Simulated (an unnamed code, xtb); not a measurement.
## Ranking isomers of C3H8N

11 gas-phase structures of C3H8N, found in a search over its isomers (lower ones may exist). Each was relaxed with GFN2-xTB; where two conformers were screened, the lower at r2SCAN-D4/def2-SVP//GFN2-xTB is listed:

A. `[CH2]N(C)C`, a doublet
B. `CC(C)[NH]`, a doublet
C. `[CH2]NCC`, a doublet
D. `CC[N]C`, a doublet
E. `C[C](C)N`, a doublet
F. `CC[CH]N`, a doublet
G. `[CH2][C@H](C)N`, a doublet
H. `C[CH]CN`, a doublet
I. `[CH2]CCN`, a doublet
J. `C[CH]NC`, a doublet
K. `CCC[NH]`, a doublet

Which do you expect lowest at r2SCAN-D4/def2-SVP//GFN2-xTB, and how would the others follow?

Calculated order at r2SCAN-D4/def2-SVP//GFN2-xTB: E (0.0), F (7.0), J (9.5), C (11.3), H (12.9), D (13.5), B (13.6), G (13.8), K (15.7), A (16.0), I (16.4) kcal/mol. Less than 1 kcal/mol parts H and D; D and B; B and G; K and A; A and I, so the order within those pairs means little.

Energies above the lowest of each column, in kcal/mol; the last columns are at r2SCAN-D4/def2-SVP geometries and were run for some of them only (a dash: not run or not comparable):

```csv
structure,GFN2-xTB,HF/STO-3G,r2SCAN-D4/def2-SVP//GFN2-xTB,r2SCAN-D4/def2-SVP,CCSD(T)/def2-SVP + ΔMP2/def2-TZVPP
E,0.0,6.6,0.0,0.0,0.0
F,4.8,13.1,7.0,5.0,3.9
J,2.4,12.2,9.5,9.4,–
C,4.2,14.8,11.3,11.1,–
H,12.3,15.9,12.9,–,–
D,3.4,0.0,13.5,–,–
B,11.1,2.0,13.6,–,–
G,15.4,18.4,13.8,–,–
K,12.1,3.2,15.7,–,–
A,2.2,17.7,16.0,–,–
I,16.8,19.7,16.4,–,–
```

CCSD(T)/def2-SVP + ΔMP2/def2-TZVPP puts E lowest of those it was run on; HF/STO-3G picks D. Flexible structures stand in one conformer each, not always the lowest. Frequencies (r2SCAN-D4/def2-SVP) were run for E, F alone. Open shells are spin-unrestricted. ΔMP2 is the change of the MP2 energy from the smaller to the larger basis.

Over these structures GFN2-xTB departs from r2SCAN-D4/def2-SVP//GFN2-xTB by 4.0 kcal/mol on average once a common shift is removed. The r2SCAN-D4/def2-SVP//GFN2-xTB energy: about 1.5 s on a shared host (unnamed code, xtb 6.7.1).

Hardware used for the timed runs behind this: 2 threads of Intel Xeon 6975P-C (Granite Rapids). The machines were shared with other jobs. The unnamed code was a development build.
